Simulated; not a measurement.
Input (CCSD(T)/aug-cc-pVDZ):

Input:
```yaml
crystal:
  periodic: [false, false, false]
  atoms:
    - {symbol: C, position_ang: [-0.00517534, -0.10696577, 0.84074838]}
    - {symbol: C, position_ang: [-0.01360476, -0.69854769, -0.52112947]}
    - {symbol: C, position_ang: [0.01459619, 0.56938060, -0.61931483]}
    - {symbol: H, position_ang: [0.91046776, -0.08734705, 1.42564298]}
    - {symbol: H, position_ang: [-0.92297864, -0.04704489, 1.41948447]}
    - {symbol: H, position_ang: [0.03761437, 1.55118910, -1.04695191]}
basis:
  gaussian:
    orbitals: aug-cc-pVDZ
magnetization: {spin_polarized: true, initial_magnetization: 1}
correlation: {method: ccsd_t, electrons: outside_noble_gas}
```

Output:

```
Functional definition: HF
integrals: 0.19 GiB planned
969 factors; integrals over basis functions are off by at most 4.9e-4 eV
mean field: 0.28 GiB planned
mean field evaluation 1: about -3132.2919 eV, gradient 1.8e1 eV
mean field evaluation 2: about -3132.2944 eV, gradient 1.8e1 eV
mean field evaluation 4: about -3134.3037 eV, gradient 2.2e0 eV
mean field evaluation 8: about -3134.3894 eV, gradient 5.0e-1 eV
mean field evaluation 16: about -3134.4424 eV, gradient 4.1e-4 eV
mean field evaluation 32: about -3131.9360 eV, gradient 9.5e0 eV
mean field evaluation 64: about -3128.2253 eV, gradient 1.6e-2 eV
mean field -3134.44238381 eV, -115.1886330038 hartree, gradient 2.2e-6 eV, S^2 0.887823; 3 other end points of the search recorded, 0 dependent functions left out
determinant -3134.44238381 eV, -115.1886330038 hartree, with singles and doubles -3145.68309136 eV, -115.6017213868 hartree
determinant -3132.54051712 eV, -115.1187406919 hartree, with singles and doubles -3143.41871535 eV, -115.5185071033 hartree
3 core orbitals not correlated
reference -3134.44238381 eV, -115.1886330038 hartree; 8, 7 occupied and 85, 86 virtual orbitals, 969 factors
second order -10.29792690 eV of doubles, -0.00000000 eV of singles
coupled cluster: 0.54 GiB planned
cycle   1  -11.20853189 eV  change   -3.4e-1 eV  update   2.4e-2
cycle   2  -11.22720456 eV  change   -1.9e-2 eV  update   6.6e-3
cycle   3  -11.22943678 eV  change   -2.2e-3 eV  update   3.3e-3
cycle   4  -11.23084179 eV  change   -1.4e-3 eV  update   1.4e-3
cycle   5  -11.23216003 eV  change   -1.3e-3 eV  update   6.2e-4
cycle   6  -11.23280363 eV  change   -6.4e-4 eV  update   2.9e-4
cycle   7  -11.23314130 eV  change   -3.4e-4 eV  update   1.3e-4
cycle   8  -11.23328797 eV  change   -1.5e-4 eV  update   5.6e-5
cycle   9  -11.23330586 eV  change   -1.8e-5 eV  update   2.2e-5
cycle  10  -11.23330938 eV  change   -3.5e-6 eV  update   7.8e-6
coupled cluster: 0.55 GiB planned
perturbative correction -0.50721577 eV, -0.0186398358 hartree
Total energy: -3146.18290897 eV, -115.6200893451 hartree
```

It need not be the lowest isomer of its formula.

The determinant is spin-contaminated: <S^2> is 0.89 against 0.75 for a pure state.
